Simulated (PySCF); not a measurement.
Isomers of C4H11N. Level of theory: PBE0-D3(BJ)/def2-SVP geometry optimisation, gas phase (PySCF). One conformer each; no zero-point energy, no entropy. No frequencies were run at this level. Point groups hold within 0.08 Å.

Question: Rank from lowest to highest electronic energy at this level (kcal/mol).
A. `[CH3:1][CH2:2][C@@H:3]([CH3:4])[NH2:5]` with C1–C2–C3–C4 62°, C2–C3–N5–H 178° and 61°
B. `[CH3:1][CH2:2][N:3]([CH3:4])[CH3:5]` with C1–C2–N3–C4 -64°
C. `[CH3:1][CH2:2][NH:3][CH2:4][CH3:5]` with C1–C2–N3–C4 180°, C2–N3–C4–C5 180°

Answer: A (0.0), C (5.1), B (10.9).

As drawn, the lowest has an N–H bond, which the highest lacks.

```tsv
SMILES	E (Eh)	E rel (kcal/mol)	dipole (D)	point group	A, B, C (MHz)
CC[C@@H](C)N	-213.39561	0.0	1.23	C1	7621, 3455, 2625
CCNCC	-213.38744	5.1	0.80	Cs	17746, 2114, 1992
CCN(C)C	-213.37817	10.9	0.40	C1	8091, 3640, 2774
```

Question: How do the relative energies change in single points at PBE0/pcSseg-1 (no added dispersion term) on the same geometries?

Answer: 
| SMILES | PBE0-D3(BJ)/def2-SVP (kcal/mol) | PBE0/pcSseg-1 (kcal/mol) | shift |
| --- | --- | --- | --- |
| CC[C@@H](C)N | 0.0 | 0.0 | 0.0 |
| CCNCC | 5.1 | 5.0 | -0.1 |
| CCN(C)C | 10.9 | 11.3 | +0.4 |

Each column counts from its own lowest isomer. The order is unchanged; the largest shift is 0.4 kcal/mol.

Wall times with 16 atoms in the input: PBE0/pcSseg-1 NMR shielding (3 runs), 9 to 17 s each; PBE0-D3(BJ)/def2-SVP geometry optimisation (3 runs), 31 to 56 s each. They ran on one thread (processor not recorded). Each time covers all that its run computed.
